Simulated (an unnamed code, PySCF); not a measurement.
Molecule: C2H8ClSi2, charge 0, multiplicity 2. It need not be the lowest isomer of its formula. SMILES: C[Si]([SiH2]Cl)C
Coordinates optimised at B3LYP-D3(BJ)/def2-TZVP (unnamed code):
```
Si
C 1 1.8846
H 2 1.0904 1 110.85
H 2 1.0917 3 108.35 1 -121.95
H 2 1.0943 3 108.16 4 -116.72
C 1 1.8883 2 111.45 3 177.00
H 6 1.0908 1 111.52 2 -179.19
H 6 1.0919 7 108.02 1 121.76
H 6 1.0943 7 108.13 8 116.39
Si 1 2.3359 2 111.30 3 50.68
H 10 1.4811 1 112.07 2 -169.21
H 10 1.4861 11 107.75 1 127.63
Cl 10 2.0845 11 107.75 12 114.28
```
Charge 0, spin multiplicity 2.


Property: enthalpy of formation at 298 K (from the atomisation energy, B3LYP-D3(BJ)/def2-TZVP harmonic zero-point and thermal terms from PySCF, and the atoms' enthalpies of formation in the G2/97 table, which holds older values for B and Si; no spin-orbit terms, and no core term in the frozen-core levels), in kcal/mol. Correlated levels leave the core frozen unless marked. Open shells are spin-unrestricted. Spin-orbit coupling is left out. No relativistic terms. The coupled-cluster limit lacks core correlation, which all-electron functionals hold. Basis-set limits of correlation are two-point, X^-3; Hartree-Fock from the larger set.

```
level                                        program  enthalpy of formation at 298 K (kcal/mol)  minus last row
------------------------------------  --------------  -----------------------------------------  --------------
HF/STO-3G                                    unnamed                                      -27.4           -10.4
HF/cc-pV(Q+d)Z                               unnamed                                      232.8           249.8
revPBE-D3(BJ)/def2-TZVPD             unnamed + dftd3                                       -4.5            12.5
revPBE-D4/def2-TZVPD                 unnamed + dftd4                                       -6.8            10.2
PBE0/STO-3G                                  unnamed                                     -301.2          -284.2
PBE0-D3(BJ)/def2-TZVP                unnamed + dftd3                                      -18.6            -1.6
PBE0-D4/def2-TZVPD                   unnamed + dftd4                                      -18.3            -1.3
BHLYP/def2-TZVPD                             unnamed                                       12.2            29.2
wB97X-V/def2-TZVPD                           unnamed                                      -20.2            -3.2
B2GP-PLYP-D3(BJ)/def2-TZVPD          unnamed + dftd3                                       -3.6            13.4
RI-MP2/cc-pV(T+d)Z                           unnamed                                        6.1            23.1
RI-MP2/cc-pV(Q+d)Z                           unnamed                                      -10.9             6.1
SCS-MP2/STO-3G                               unnamed                                     -122.7          -105.7
SCS-MP2/6-31G                                unnamed                                      180.0           197.0
SCS-MP2/cc-pV(D+d)Z                          unnamed                                       65.7            82.7
SCS-MP2/cc-pV(Q+d)Z                          unnamed                                      -12.2             4.8
CCSD/6-31G                                   unnamed                                      178.7           195.7
CCSD(T)/STO-3G                               unnamed                                     -132.9          -115.9
CCSD(T)/6-31G                                unnamed                                      174.5           191.5
CCSD(T)/cc-pV(T+d)Z                          unnamed                                       11.8            28.8
CCSD(T)/CBS(cc-pV(T+d)Z,cc-pV(Q+d)Z)         unnamed                                      -17.0             0.0
```
